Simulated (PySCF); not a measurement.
Molecule: `C(=C=C)(C)C`, C₅H₈.

Molfile (atoms numbered from 1):
```
C5H8
     RDKit          3D

 13 12  0  0  0  0  0  0  0  0999 V2000
    2.3420    0.4278    0.4078 C   0  0  0  0  0  0  0  0  0  0  0  0
    1.0730    0.1959    0.1867 C   0  0  0  0  0  0  0  0  0  0  0  0
   -0.2012   -0.0366   -0.0354 C   0  0  0  0  0  0  0  0  0  0  0  0
   -1.0649    0.9435   -0.7824 C   0  0  0  0  0  0  0  0  0  0  0  0
   -0.8678   -1.2967    0.4458 C   0  0  0  0  0  0  0  0  0  0  0  0
    2.6789    0.9517    1.3097 H   0  0  0  0  0  0  0  0  0  0  0  0
    3.1141    0.1071   -0.3011 H   0  0  0  0  0  0  0  0  0  0  0  0
   -0.5008    1.8324   -1.0934 H   0  0  0  0  0  0  0  0  0  0  0  0
   -1.9111    1.2695   -0.1542 H   0  0  0  0  0  0  0  0  0  0  0  0
   -1.4963    0.4718   -1.6815 H   0  0  0  0  0  0  0  0  0  0  0  0
   -1.7048   -1.0561    1.1229 H   0  0  0  0  0  0  0  0  0  0  0  0
   -0.1675   -1.9529    0.9788 H   0  0  0  0  0  0  0  0  0  0  0  0
   -1.2935   -1.8570   -0.4038 H   0  0  0  0  0  0  0  0  0  0  0  0
  1  2  2  0
  2  3  2  0
  3  4  1  0
  3  5  1  0
  1  6  1  0
  1  7  1  0
  4  8  1  0
  4  9  1  0
  4 10  1  0
  5 11  1  0
  5 12  1  0
  5 13  1  0
M  END
```

Geometry PBE0-D3(BJ)/def2-SVP throughout; GIAO in PySCF, gas phase, one conformer, non-relativistic; equivalent atoms averaged; functional PBE0.

For orientation, IGLO-III gives these absolute shieldings σ: C2 -41.1, C3 80.3, C1 107.4, C4/C5 161.6, H6/H7 26.63, H8/H9/H10/H11/H12/H13 29.66 ppm.

A run gave: C2 -31.9, C3 86.5, C1 112.4, C4/C5 165.2, H6/H7 26.82, H8/H9/H10/H11/H12/H13 29.83 ppm (absolute shieldings σ).

Task: Which basis set was used in that run?
A. aug-cc-pVDZ
B. 6-311+G(2d,p)
C. 6-31G
D. pcSseg-0

Result: B. C3 tells them apart best: 6-311+G(2d,p) gives 86.5, pcSseg-0 gives 94.6, aug-cc-pVDZ gives 98.3, 6-31G gives 108.0 ppm.

Wall times with 13 atoms in the input: PBE0/pcSseg-0 NMR shielding, 2.9 s; PBE0/6-31G NMR shielding, 4.7 s; PBE0/aug-cc-pVDZ NMR shielding, 13 s; PBE0/6-311+G(2d,p) NMR shielding, 18 s; PBE0/IGLO-III NMR shielding, 19 s. They ran on one thread of Arm Neoverse V2 (where recorded). The times give a sense of scale, and aren't a controlled comparison. Some hosts were shared, so the times are rough.
